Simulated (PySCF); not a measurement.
# C$_{4}$H$_{6}$, SMILES `C#CCC` (charge 0, multiplicity 1)

These are PBE-D3(BJ)/def2-TZVP // B3LYP-D3(BJ)/def2-TZVP (PySCF) values and carry that method's errors.

```
Item                            Result
-------------  -----------------------
HOMO                          -6.44 eV
dipole moment                0.179 e·Å
HOMO–LUMO gap                  6.49 eV
LUMO                           0.05 eV
total energy              -155.8096 Ha
cost           roughly 40 core-seconds
```

Bond lengths (Å): C1–C2 1.200, C1–H5 1.062, C2–C3 1.457, C3–C4 1.534, C3–H6 1.094, C3–H7 1.094, C4–H8 1.090, C4–H9 1.090, C4–H10 1.091. Angles (°): C2–C1–H5 179.7, C1–C2–C3 178.7, C2–C3–C4 112.9, C2–C3–H6 109.0, C2–C3–H7 109.0, C4–C3–H6 109.8, C4–C3–H7 109.8, H6–C3–H7 106.2, C3–C4–H8 110.7, C3–C4–H9 110.7, C3–C4–H10 110.3, H8–C4–H9 108.0, H8–C4–H10 108.5, H9–C4–H10 108.5.
Charge 0, spin multiplicity 1.
